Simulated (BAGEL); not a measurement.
**C3H6O (allyl alcohol): HF/6-31G(d) (density fitting with cc-pvqz-jkfit, spherical functions)**

Aim: the vertical ionisation energy of C3H6O (allyl alcohol) at HF/6-31G* (density fitting with cc-pvqz-jkfit, spherical functions), from 2 runs. 

The calculation is run with BAGEL 1.2.2.

### Step 1. Starting point

C3H6O has 10 atoms, charge 0, and is taken as a singlet. SMILES: `C=CCO`. The coordinates come from a PBE0-D4/def2-TZVP relaxation. This is one conformer, not always the lowest.

Bond lengths: C1–C2 1.326 Å, C2–C3 1.492 Å, C3–O4 1.415 Å, C1–H5 1.086 Å, C1–H6 1.084 Å, C2–H7 1.088 Å, C3–H8 1.099 Å, C3–H9 1.094 Å, O4–H10 0.961 Å. Some angles: C1–C2–C3 124.1°, C2–C3–O4 112.1°, C1–C2–H7 120.2°, C3–C2–H7 115.7°, C2–C1–H5 121.2°, C2–C1–H6 121.9°, C2–C3–H8 109.9°, C2–C3–H9 110.3°, O4–C3–H8 111.5°, O4–C3–H9 105.3°.

### Step 2. The energy at HF/6-31G(d) (density fitting with cc-pvqz-jkfit, spherical functions)

input.json

```json
{ "bagel": [

{
  "title": "molecule",
  "basis": "6-31gs.json",
  "df_basis": "cc-pvqz-jkfit",
  "angstrom": true,
  "geometry": [
    { "atom": "C", "xyz": [   -1.094380,    0.947500,    0.566230 ] },
    { "atom": "C", "xyz": [    0.141810,    0.497060,    0.404200 ] },
    { "atom": "C", "xyz": [    0.475240,   -0.869750,   -0.092820 ] },
    { "atom": "O", "xyz": [    1.288940,   -0.832690,   -1.250210 ] },
    { "atom": "H", "xyz": [   -1.954550,    0.320230,    0.350790 ] },
    { "atom": "H", "xyz": [   -1.295520,    1.949720,    0.926710 ] },
    { "atom": "H", "xyz": [    0.991940,    1.141760,    0.617410 ] },
    { "atom": "H", "xyz": [   -0.447940,   -1.439200,   -0.267630 ] },
    { "atom": "H", "xyz": [    1.060330,   -1.413160,    0.654980 ] },
    { "atom": "H", "xyz": [    0.834130,   -0.301460,   -1.909630 ] }
  ]
},
{
  "title": "hf"
},
{
  "title": "print",
  "file": "orbitals.molden",
  "orbitals": true
}

]}
```

The basis set 6-31G* is read from a file made from the Basis Set Exchange's data (not shown).

Started as:

```sh
BAGEL_NUM_THREADS=1 BAGEL input.json > input.out
```

Standard output:

```text
* using 1 threads per process

  ===============================================================
  ===============================================================

  *** Geometry ***

  { "atom" : "C", "xyz" : [     -2.068078,      1.790516,      1.070020 ] },
  { "atom" : "C", "xyz" : [      0.267982,      0.939307,      0.763827 ] },
  { "atom" : "C", "xyz" : [      0.898073,     -1.643589,     -0.175404 ] },
  { "atom" : "O", "xyz" : [      2.435744,     -1.573556,     -2.362554 ] },
  { "atom" : "H", "xyz" : [     -3.693564,      0.605147,      0.662897 ] },
  { "atom" : "H", "xyz" : [     -2.448178,      3.684437,      1.751228 ] },
  { "atom" : "H", "xyz" : [      1.874495,      2.157614,      1.166736 ] },
  { "atom" : "H", "xyz" : [     -0.846484,     -2.719694,     -0.505747 ] },
  { "atom" : "H", "xyz" : [      2.003733,     -2.670485,      1.237733 ] },
  { "atom" : "H", "xyz" : [      1.576277,     -0.569677,     -3.608678 ] },

  Number of auxiliary basis functions:      730

  Since a DF basis is specified, we compute 2- and 3-index integrals:
    o Being stored without compression. Storage requirement is 0.027 GB

  Number of basis functions:       68
  Number of electrons      :       32

    * METHOD: MOLECULE                             0.56

  *** RHF ***

  === Nuclear Repulsion ===
   117.2104216537

      * DIIS with orbital gradients will be used.

  === RHF iteration (6-31gs.json) ===
      0       -191.75485428          0.02119451           0.07
      1       -191.87794622          0.01046645           0.07
      2       -191.91349170          0.00230525           0.07
      3       -191.91539576          0.00047090           0.07
      4       -191.91547694          0.00007898           0.07
      5       -191.91548077          0.00002327           0.07
      6       -191.91548109          0.00001082           0.07
      7       -191.91548115          0.00000271           0.07
      8       -191.91548115          0.00000093           0.07
      9       -191.91548115          0.00000043           0.07
     10       -191.91548115          0.00000014           0.07
     11       -191.91548115          0.00000005           0.07
     12       -191.91548115          0.00000002           0.07
     13       -191.91548115          0.00000001           0.07
    * SCF iteration converged.

    * Permanent dipole moment:
           (    0.620141,    -0.361016,    -0.097703) a.u.

    * METHOD: HF                                   1.17

    * METHOD: PRINT                                0.01

  ===============================================================
```

It took 1.9 s on 1 thread of Arm Neoverse V1, shared host.

### Step 3. The doublet cation, same level

input.json

```json
{ "bagel" : [

{
  "title" : "molecule",
  "basis" : "6-31gs.json",
  "df_basis" : "cc-pvqz-jkfit",
  "angstrom" : "true",
  "geometry" : [
    { "atom" : "C", "xyz" : [   -1.094380,    0.947500,    0.566230 ] },
    { "atom" : "C", "xyz" : [    0.141810,    0.497060,    0.404200 ] },
    { "atom" : "C", "xyz" : [    0.475240,   -0.869750,   -0.092820 ] },
    { "atom" : "O", "xyz" : [    1.288940,   -0.832690,   -1.250210 ] },
    { "atom" : "H", "xyz" : [   -1.954550,    0.320230,    0.350790 ] },
    { "atom" : "H", "xyz" : [   -1.295520,    1.949720,    0.926710 ] },
    { "atom" : "H", "xyz" : [    0.991940,    1.141760,    0.617410 ] },
    { "atom" : "H", "xyz" : [   -0.447940,   -1.439200,   -0.267630 ] },
    { "atom" : "H", "xyz" : [    1.060330,   -1.413160,    0.654980 ] },
    { "atom" : "H", "xyz" : [    0.834130,   -0.301460,   -1.909630 ] }
  ]
},
{
  "title" : "uhf",
  "charge" : 1,
  "nopen" : 1
},
{
  "title" : "print",
  "file" : "orbitals.molden",
  "orbitals" : "true"
}

]}
```

The basis set 6-31G* is read from a file made from the Basis Set Exchange's data (not shown).

Started as:

```sh
BAGEL_NUM_THREADS=1 BAGEL input.json > input.out
```

Standard output:

```text
* using 1 threads per process

  ===============================================================
  ===============================================================

  *** Geometry ***

  { "atom" : "C", "xyz" : [     -2.068078,      1.790516,      1.070020 ] },
  { "atom" : "C", "xyz" : [      0.267982,      0.939307,      0.763827 ] },
  { "atom" : "C", "xyz" : [      0.898073,     -1.643589,     -0.175404 ] },
  { "atom" : "O", "xyz" : [      2.435744,     -1.573556,     -2.362554 ] },
  { "atom" : "H", "xyz" : [     -3.693564,      0.605147,      0.662897 ] },
  { "atom" : "H", "xyz" : [     -2.448178,      3.684437,      1.751228 ] },
  { "atom" : "H", "xyz" : [      1.874495,      2.157614,      1.166736 ] },
  { "atom" : "H", "xyz" : [     -0.846484,     -2.719694,     -0.505747 ] },
  { "atom" : "H", "xyz" : [      2.003733,     -2.670485,      1.237733 ] },
  { "atom" : "H", "xyz" : [      1.576277,     -0.569677,     -3.608678 ] },

  Number of auxiliary basis functions:      730

  Since a DF basis is specified, we compute 2- and 3-index integrals:
    o Being stored without compression. Storage requirement is 0.027 GB

  Number of basis functions:       68
  Number of electrons      :       32

    * METHOD: MOLECULE                             0.56

  *** Open-shell HF ***

  === Nuclear Repulsion ===
   117.2104216537

      * DIIS with orbital gradients will be used.

  === UHF iteration (6-31gs.json) ===
      0       -191.41845952          0.04138174           0.14
      1       -191.53304560          0.02444081           0.14
      2       -191.56548917          0.01700488           0.14
      3       -191.58877970          0.00204589           0.14
      4       -191.59097532          0.00086162           0.14
      5       -191.59152490          0.00043386           0.13
      6       -191.59168282          0.00016594           0.13
      7       -191.59170670          0.00009822           0.13
      8       -191.59171895          0.00004297           0.14
      9       -191.59172113          0.00002372           0.14
     10       -191.59172186          0.00001386           0.14
     11       -191.59172213          0.00000712           0.15
     12       -191.59172218          0.00000414           0.14
     13       -191.59172220          0.00000192           0.14
     14       -191.59172220          0.00000090           0.14
     15       -191.59172221          0.00000053           0.14
     16       -191.59172221          0.00000032           0.14
     17       -191.59172221          0.00000021           0.13
     18       -191.59172221          0.00000013           0.14
     19       -191.59172221          0.00000009           0.14
     20       -191.59172221          0.00000006           0.14
     21       -191.59172221          0.00000003           0.14
     22       -191.59172221          0.00000002           0.14
     23       -191.59172221          0.00000001           0.14
     24       -191.59172221          0.00000001           0.14
    * SCF iteration converged.

    * S^2 (UHF) is 0.7547

    * Permanent dipole moment:
           (    1.615694,    -1.465705,    -1.009701) a.u.

    * METHOD: UHF                                  3.63

    * METHOD: PRINT                                0.01

  ===============================================================
```

It took 4.5 s on 1 thread of Arm Neoverse V1, shared host.

### Step 4. Outcome

At HF/6-31G* (density fitting with cc-pvqz-jkfit, spherical functions):

| quantity | value |
| --- | --- |
| singlet C3H6O: total energy | -191.91548 Eh |
| singlet C3H6O: dipole moment | 1.84 D |
| singlet C3H6O: HOMO energy | -10.17 eV |
| singlet C3H6O: LUMO energy | 4.55 eV |
| singlet C3H6O: HOMO–LUMO gap | 14.73 eV |
| doublet cation: total energy | -191.59172 Eh |
| doublet cation: ⟨S²⟩ | 0.755 |
| vertical ionisation energy (to the doublet cation) | 8.810 eV |

What this shows: Removing an electron at fixed nuclei costs 8.81 eV (203 kcal/mol). −ε(HOMO) before ionisation, 10.17 eV, is 1.36 eV above this ionisation energy.
